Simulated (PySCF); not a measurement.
PySCF input (CCSD(T)/cc-pVDZ):

```python
from pyscf import gto, scf, mp, cc as ccmod

mol = gto.M(
    atom='''
    C    -0.10672706    1.17701571    0.00465963
    S    -0.07971376   -0.57493956   -0.00524580
    H     1.23704338   -1.08526133    0.02135005
    H     0.31907715    1.60569335    0.91824252
    H     0.35966191    1.61650670   -0.88361760
    ''',
    basis='cc-pvdz',
    charge=-1,
    spin=0,
    verbose=4,
)

mf = scf.RHF(mol)
mf.conv_tol = 1e-10
mf.max_cycle = 100
mf.kernel()
mp2 = mp.MP2(mf, frozen=6).run()
cc = ccmod.CCSD(mf, frozen=6)
cc.max_cycle = 100
cc.kernel()
et = cc.ccsd_t()
print(f'E(CCSD(T)) = {cc.e_tot + et:.9f}')
```

Output:

```
PySCF version 2.14.0

[INPUT] verbose = 4
[INPUT] num. atoms = 5
[INPUT] num. electrons = 26
[INPUT] charge = -1
[INPUT] spin (= nelec alpha-beta = 2S) = 0
[INPUT] symmetry False subgroup None
[INPUT] Mole.unit = angstrom
[INPUT] Symbol           X                Y                Z      unit          X                Y                Z       unit  Magmom
[INPUT]  1 C     -0.106727060000   1.177015710000   0.004659630000 AA   -0.201684913480   2.224237336210   0.008805424542 Bohr   0.0
[INPUT]  2 S     -0.079713760000  -0.574939560000  -0.005245800000 AA   -0.150637174759  -1.086478306578  -0.009913125304 Bohr   0.0
[INPUT]  3 H      1.237043380000  -1.085261330000   0.021350050000 AA    2.337673192406  -2.050846687281   0.040345747246 Bohr   0.0
[INPUT]  4 H      0.319077150000   1.605693350000   0.918242520000 AA    0.602968426107   3.034320671535   1.735226878730 Bohr   0.0
[INPUT]  5 H      0.359661910000   1.616506700000  -0.883617600000 AA    0.679662507338   3.054754941524  -1.669795262845 Bohr   0.0

nuclear repulsion = 49.6915063875234
number of shells = 19
number of NR pGTOs = 88
number of NR cGTOs = 47
basis = cc-pvdz
ecp = {}

******** <class 'pyscf.scf.hf.RHF'> ********
method = RHF
initial guess = minao
damping factor = 0
level_shift factor = 0
DIIS = <class 'pyscf.scf.diis.CDIIS'>
diis_start_cycle = 1
diis_space = 8
diis_damp = 0
SCF conv_tol = 1e-10
SCF conv_tol_grad = None
SCF max_cycles = 100
direct_scf = True
direct_scf_tol = 1e-13
Set gradient conv threshold to 1e-05
Initial guess from minao.
init E= -437.027364432074
  HOMO = -0.157628026086893  LUMO = 0.101770991839735  gap/eV = 7.05861
cycle= 1 E= -437.017627396407  delta_E= 0.00974  |g|= 0.298  |ddm|= 2.02
  HOMO = 0.00676327567549517  LUMO = 0.370033442282366  gap/eV = 9.88508
cycle= 2 E= -437.047240017237  delta_E= -0.0296  |g|= 0.133  |ddm|= 0.545
  HOMO = -0.0446726315180945  LUMO = 0.37195121444211  gap/eV = 11.33691
cycle= 3 E= -437.052763766167  delta_E= -0.00552  |g|= 0.0337  |ddm|= 0.165
  HOMO = -0.040245487394551  LUMO = 0.374431454829233  gap/eV = 11.28393
cycle= 4 E= -437.053385628136  delta_E= -0.000622  |g|= 0.00949  |ddm|= 0.0744
  HOMO = -0.0420348869929721  LUMO = 0.375264577216172  gap/eV = 11.35530
cycle= 5 E= -437.053455874904  delta_E= -7.02e-05  |g|= 0.00334  |ddm|= 0.0343
  HOMO = -0.0418352773893411  LUMO = 0.375111949204362  gap/eV = 11.34571
cycle= 6 E= -437.053469357494  delta_E= -1.35e-05  |g|= 0.00119  |ddm|= 0.0206
  HOMO = -0.041893372450506  LUMO = 0.375182103883264  gap/eV = 11.34920
cycle= 7 E= -437.053471806941  delta_E= -2.45e-06  |g|= 0.000353  |ddm|= 0.0109
  HOMO = -0.0419295055734481  LUMO = 0.375145291023948  gap/eV = 11.34918
cycle= 8 E= -437.053471996861  delta_E= -1.9e-07  |g|= 8.23e-05  |ddm|= 0.00319
  HOMO = -0.0419217374286931  LUMO = 0.37514847341508  gap/eV = 11.34906
cycle= 9 E= -437.053472004261  delta_E= -7.4e-09  |g|= 2.15e-05  |ddm|= 0.000478
  HOMO = -0.0419225523816551  LUMO = 0.375145345824634  gap/eV = 11.34900
cycle= 10 E= -437.053472004788  delta_E= -5.28e-10  |g|= 8.01e-06  |ddm|= 9.93e-05
  HOMO = -0.0419220104751856  LUMO = 0.375145629361078  gap/eV = 11.34899
cycle= 11 E= -437.053472004875  delta_E= -8.64e-11  |g|= 2.15e-06  |ddm|= 4.69e-05
  HOMO = -0.0419220285385791  LUMO = 0.37514544133472  gap/eV = 11.34898
Extra cycle  E= -437.053472004878  delta_E= -3.07e-12  |g|= 1.08e-06  |ddm|= 7.24e-06
converged SCF energy = -437.053472004878

******** <class 'pyscf.mp.mp2.RMP2'> ********
nocc = 7, nmo = 41
frozen orbitals 6
E(RMP2) = -437.343488927107  E_corr = -0.290016922228827
E(SCS-RMP2) = -437.34200847788  E_corr = -0.288536473001767
E_corr(same-spin) = -0.0686351926994137
E_corr(oppo-spin) = -0.221381729529413

******** <class 'pyscf.cc.ccsd.CCSD'> ********
CC2 = 0
CCSD nocc = 7, nmo = 41
frozen orbitals 6
max_cycle = 100
direct = 0
conv_tol = 1e-07
conv_tol_normt = 1e-05
diis_space = 6
diis_start_cycle = 0
diis_start_energy_diff = 1e+09
Init t2, MP2 energy = -437.343488925792  E_corr(MP2) -0.290016920914085
Init E_corr(CCSD) = -0.290016920914909
cycle = 1  E_corr(CCSD) = -0.310818592134823  dE = -0.0208016712  norm(t1,t2) = 0.0467445
cycle = 2  E_corr(CCSD) = -0.318197816410847  dE = -0.00737922428  norm(t1,t2) = 0.0160216
cycle = 3  E_corr(CCSD) = -0.320121978506284  dE = -0.0019241621  norm(t1,t2) = 0.00851059
cycle = 4  E_corr(CCSD) = -0.321256447963817  dE = -0.00113446946  norm(t1,t2) = 0.00387425
cycle = 5  E_corr(CCSD) = -0.321138187939247  dE = 0.000118260025  norm(t1,t2) = 0.00210854
cycle = 6  E_corr(CCSD) = -0.321074528054891  dE = 6.36598844e-05  norm(t1,t2) = 0.000599364
cycle = 7  E_corr(CCSD) = -0.321097565815745  dE = -2.30377609e-05  norm(t1,t2) = 0.000192284
cycle = 8  E_corr(CCSD) = -0.321097223395029  dE = 3.42420716e-07  norm(t1,t2) = 4.81001e-05
cycle = 9  E_corr(CCSD) = -0.321096248327891  dE = 9.75067138e-07  norm(t1,t2) = 1.97984e-05
cycle = 10  E_corr(CCSD) = -0.32109593176072  dE = 3.16567171e-07  norm(t1,t2) = 6.75759e-06
cycle = 11  E_corr(CCSD) = -0.321095783706029  dE = 1.48054691e-07  norm(t1,t2) = 2.7829e-06
cycle = 12  E_corr(CCSD) = -0.321095777676751  dE = 6.02927791e-09  norm(t1,t2) = 9.74519e-07
CCSD converged
E(CCSD) = -437.3745677825547  E_corr = -0.3210957776767508
CCSD(T) correction = -0.00921983395444851
E(CCSD(T)) = -437.383787617
```

It need not be the lowest isomer of its formula. Whether it binds its extra electron was not tested at this geometry.
